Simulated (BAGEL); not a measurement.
# SiCl (SMILES [Si]Cl) at NEVPT2(11,8)/aug-cc-pVTZ (density fitting with cc-pvqz-jkfit)

What is the energy change on altering one bond length of SiCl at NEVPT2(11,8)/aug-cc-pVTZ (density fitting with cc-pvqz-jkfit)? 

The results are computed with BAGEL 1.2.2.

6 further runs of the same task are left out: 2 that didn't finish, 4 set aside as unsound or not needed.

## (1) The molecule

SiCl: 2 atoms, total charge 0, spin state doublet. SMILES: `[Si]Cl`. The shape is that of a PBE0-D4/def2-TZVP optimisation.

Bond lengths: Si1–Cl2 2.067 Å.

## (2) A single-point energy at NEVPT2(11,8)/aug-cc-pVTZ (density fitting with cc-pvqz-jkfit)

input.json reads:

```json
{ "bagel": [

{
  "title": "molecule",
  "basis": "aug-cc-pvtz.json",
  "df_basis": "cc-pvqz-jkfit",
  "angstrom": true,
  "geometry": [
    { "atom": "Si", "xyz": [    0.881810,   -0.293660,    0.452120 ] },
    { "atom": "Cl", "xyz": [   -0.881810,    0.293660,   -0.452120 ] }
  ]
},
{
  "title": "hf",
  "charge": 1
},
{
  "title": "casscf",
  "nstate": 1,
  "nact": 8,
  "nclosed": 10,
  "nspin": 1,
  "maxiter": 200,
  "natocc": true
},
{
  "title": "nevpt2",
  "nstate": 1,
  "nact": 8,
  "nclosed": 10,
  "nspin": 1,
  "maxiter": 200,
  "natocc": true,
  "ncore": 10
},
{
  "title": "print",
  "file": "orbitals.molden",
  "orbitals": true
}

]}
```

The basis set aug-cc-pVTZ is read from a file made from the Basis Set Exchange's data (not shown).

Launch:

```
$ BAGEL_NUM_THREADS=1 BAGEL input.json > input.out
```

Log:

```text
* using 1 threads per process

  ===============================================================
  ===============================================================

  *** Geometry ***

  { "atom" : "Si", "xyz" : [      1.666379,     -0.554937,      0.854383 ] },
  { "atom" : "Cl", "xyz" : [     -1.666379,      0.554937,     -0.854383 ] },

  Number of auxiliary basis functions:      296

  Since a DF basis is specified, we compute 2- and 3-index integrals:
    o Being stored without compression. Storage requirement is 0.024 GB

  Number of basis functions:      100
  Number of electrons      :       31

    * METHOD: MOLECULE                             0.13

  *** RHF ***

  === Nuclear Repulsion ===
    60.9276139950

      * DIIS with orbital gradients will be used.

[... 6 lines left out ...]
    * SCF iteration converged.
[... 1 line left out ...]
    * Permanent dipole moment:
[... 22 lines left out ...]
    * Second-order optimization converged. *
[... 1 line left out ...]
     guess   0:   closed 11111...             open .....1..

  === FCI iteration ===

      0  0      -748.44802927     3.90e-03      0.00
      1  0      -748.47928449     9.35e-04      0.00
      2  0      -748.48040710     3.10e-04      0.00
[... 10 lines of this table left out ...]
     13  0 *    -748.48051662     2.91e-11      0.00

     * ci vector, state   0, <S^2> = 0.7500
       22222a..    -0.9757469933
       2222.a2.    -0.1597130402
       2222ab.a    -0.0898009956
       2222.a.2    -0.0794589470

    * METHOD: CASSCF                              14.89

    * freezing 10 orbitals

  === DF-NEVPT2 calculation ===

    * 3-index integral transformation done
    * assembly done

      NEVPT2 correlation energy:   -0.2139363936      0.10

          (+0)      0.0000000000
          (+0)'     0.0000000000
          (+1)      0.0000000000
          (+1)'     0.0000000000
          (+2)      0.0000000000
          (-1)      0.0000000000
          (-1)'    -0.0406834491
          (-2)     -0.1732529446

      NEVPT2 total energy:       -748.6944530108

    * METHOD: NEVPT2                              16.92

    * METHOD: PRINT                                0.02

  ===============================================================
```

Wall time 35 s (1 thread of Intel Xeon 6975P-C (Granite Rapids), shared host); peak memory 0.5 GiB.

## (3) The distorted shape at the same level

job.json reads:

```json
{ "bagel": [

{
  "title": "molecule",
  "basis": "aug-cc-pvtz.json",
  "df_basis": "cc-pvqz-jkfit",
  "angstrom": true,
  "geometry": [
    { "atom": "Si", "xyz": [    2.292705,   -0.763516,    1.175512 ] },
    { "atom": "Cl", "xyz": [   -0.881810,    0.293660,   -0.452120 ] }
  ]
},
{ "title": "hf", "charge": 1 },
{ "title": "casscf", "nstate": 1, "nact": 8, "nclosed": 10, "nspin": 1, "maxiter": 200, "natocc": true },
{ "title": "nevpt2", "nstate": 1, "nact": 8, "nclosed": 10, "nspin": 1, "maxiter": 200, "natocc": true, "ncore": 10 },
{ "title": "print", "file": "orbitals.molden", "orbitals": true }

]}
```

The basis set aug-cc-pVTZ is read from a file made from the Basis Set Exchange's data (not shown).

Launch:

```
$ BAGEL_NUM_THREADS=1 BAGEL job.json > job.out
```

Log:

```text
* using 1 threads per process

  ===============================================================
  ===============================================================

  *** Geometry ***

  { "atom" : "Si", "xyz" : [      4.332585,     -1.442836,      2.221396 ] },
  { "atom" : "Cl", "xyz" : [     -1.666379,      0.554937,     -0.854383 ] },

  Number of auxiliary basis functions:      296

  Since a DF basis is specified, we compute 2- and 3-index integrals:
    o Being stored without compression. Storage requirement is 0.024 GB

  Number of basis functions:      100
  Number of electrons      :       31

    * METHOD: MOLECULE                             0.14

  *** RHF ***

  === Nuclear Repulsion ===
    33.8486822032

      * DIIS with orbital gradients will be used.

[... 6 lines left out ...]
    * SCF iteration converged.
[... 1 line left out ...]
    * Permanent dipole moment:
[... 22 lines left out ...]
    * Second-order optimization converged. *
[... 25 lines left out ...]
     27  0      -748.35939736     1.37e-10      0.00
    ** throwing out 1 trial vectors **
     28  0 *    -748.35939736     6.72e-11      0.00

     * ci vector, state   0, <S^2> = 0.7500
       22222a..    -0.8727981262
       2222.a2.    -0.3783591118
       2222aba.     0.2091599672
       222.2a.2    -0.1208538301
       2222baa.     0.1102324304
       2222aab.     0.0989275368
       222..a22    -0.0542107266

    * METHOD: CASSCF                              13.29

    * freezing 10 orbitals

  === DF-NEVPT2 calculation ===

    * 3-index integral transformation done
    * assembly done

      NEVPT2 correlation energy:   -0.2072649661      0.09

          (+0)      0.0000000000
          (+0)'     0.0000000000
          (+1)      0.0000000000
          (+1)'     0.0000000000
          (+2)      0.0000000000
          (-1)      0.0000000000
          (-1)'    -0.0570239849
          (-2)     -0.1502409812

      NEVPT2 total energy:       -748.5666623300

    * METHOD: NEVPT2                              17.35

    * METHOD: PRINT                                0.02

  ===============================================================
```

Wall time 34 s (1 thread of Intel Xeon 6975P-C (Granite Rapids), shared host); peak memory 0.5 GiB.

## (4) What came out

Level: NEVPT2(11,8)/aug-cc-pVTZ (density fitting with cc-pvqz-jkfit), 10 core orbitals frozen.

| quantity | value |
| --- | --- |
| first shape: total energy | -748.69445 Eh |
| distorted shape: total energy | -748.56666 Eh |
| energy change with the Si1–Cl2 bond stretched from 2.067 to 3.721 Å | 3.477 eV |

With the Si1–Cl2 bond stretched from 2.067 to 3.721 Å the energy rises by 3.48 eV (80 kcal/mol). The first shape isn't relaxed at this level, so the change isn't measured from a minimum. 
